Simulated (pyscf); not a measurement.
Elimination: H₃C–CH=OH⁺ (SMILES CC=[OH+]) → H₃C–C⁺=O (SMILES C[C+]=O) + H₂ (SMILES [H][H])

Gas phase, singlet surface, charge 1. Bonds broken: C2–H7, O3–H8. Bonds formed: H7–H8. Optimised with ωB97X-D3(BJ)/def2-SVP in PySCF.

Transition state (Å):

```xyz
8

C      0.9910    -0.2200     0.3117
C      0.0214    -0.3294     1.4061
O     -1.0719    -0.8261     1.5617
H      0.5563    -0.7384    -0.5586
H      1.9452    -0.6871     0.6129
H      1.1769     0.8445     0.0847
H      0.4917     0.2671     2.4484
H     -0.4261    -0.1438     2.5981
```

One imaginary mode, 2114i cm⁻¹; descent along it reached the two sides named.

| bond | change | reactant side (Å) | saddle | product side |
|---|---|---|---|---|
| C2–H7 | breaks | 1.105 | 1.290 | 2.9 |
| O3–H8 | breaks | 0.980 | 1.399 | 3.1 |
| H7–H8 | forms | 2.208 | 1.017 | 0.761 |

Electronic energies relative to the reactant's minimum with O–H turned towards the methyl group (kcal/mol); the descent from the saddle ended in the other O–H orientation, which is slightly lower:

| level | barrier | reaction energy | reverse barrier |
|---|---|---|---|
| ωB97X-D3(BJ)/def2-TZVP | 85.8 | +25.2 | 60.6 |
| PBE/def2-TZVP | 76.6 | +23.8 | 52.8 |
| r²SCAN/def2-TZVP | 80.7 | +24.3 | 56.5 |
| B3LYP-D3(BJ)/def2-TZVP | 84.3 | +23.6 | 60.7 |
| PBE0-D3(BJ)/def2-TZVP | 82.8 | +28.0 | 54.8 |
| M06-2X/def2-TZVP | 85.6 | +24.4 | 61.3 |
| ωB97M-D3(BJ)/def2-TZVP | 84.9 | +24.1 | 60.7 |
| HF/def2-TZVP | 101.0 | +24.4 | 76.6 |

With ωB97M-D3(BJ)/def2-TZVP energies and thermal terms (ideal gas, 1 atm, RRHO with modes under 100 cm⁻¹ raised to 100, one conformer, R ln 2 for chiral ones without a mode under 150 cm⁻¹), in kcal/mol:

```tsv
T (K)	ΔH‡	ΔG‡	ΔH	ΔG
298	79.1	78.8	+17.1	+9.4
600	79.2	78.4	+18.2	+1.0
900	79.2	78.0	+18.5	-7.6
1200	79.1	77.6	+18.3	-16.3
```

At the saddle there is also a short C–H contact that neither side keeps. The same reactant has a lower saddle, a hydrogen shift between the carbons that leads back to H₃C–CH=OH⁺ itself and so gives no new product (barrier +50.2 kcal/mol at ωB97M-D3(BJ)/def2-TZVP, against +84.9 kcal/mol here). One saddle was located; it need not be the lowest between these sides.
